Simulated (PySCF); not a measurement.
Geometries of 2 isomers of C3H4FN, from PySCF, PBE0-D3(BJ)/def2-SVP geometry optimisation, gas phase. One conformer each, no zero-point energy, no frequencies.

Question: Which is lower in electronic energy at this level?
A.
```xyz
9
angstrom
F     -1.418    1.035   -0.836
C     -1.098    0.079    0.099
C      0.259   -0.497   -0.178
C      1.471    0.196    0.203
N      1.196   -0.730    0.998
H     -1.106    0.539    1.101
H     -1.872   -0.707    0.066
H      0.304   -1.248   -0.980
H      2.232    0.965    0.053
```
B.
```xyz
9
angstrom
N      2.513   -0.671    0.708
C      1.567   -0.140    0.308
C      0.358    0.504   -0.184
C     -0.881   -0.358    0.021
F     -1.965    0.318   -0.462
H      0.477    0.726   -1.257
H      0.224    1.466    0.334
H     -1.033   -0.572    1.091
H     -0.781   -1.316   -0.516
```

Answer: B. That is `N#CCCF`, 39.0 kcal/mol below the other.

```csv
SMILES,atoms numbered as above,E (Eh),relative (kcal/mol),relative (kJ/mol),dipole (D)
N#CCCF,[N:1]#[C:2][CH2:3][CH2:4][F:5],-270.79508,0.0,0.0,2.09
FC[C@H]1C=N1,[F:1][CH2:2][C@H:3]1[CH:4]=[N:5]1,-270.73294,39.0,163.2,0.88
```

As drawn, the lower has a C≡N group, which the higher lacks; the higher has a three-membered ring and a C=N bond, which the lower lacks.

Cost: of two timed runs behind this (PBE0-D3(BJ)/def2-SVP geometry optimisation; inputs of 9 atoms), the shorter needed 7.3 s of wall time and the longer 12 s, on one thread (processor not recorded).
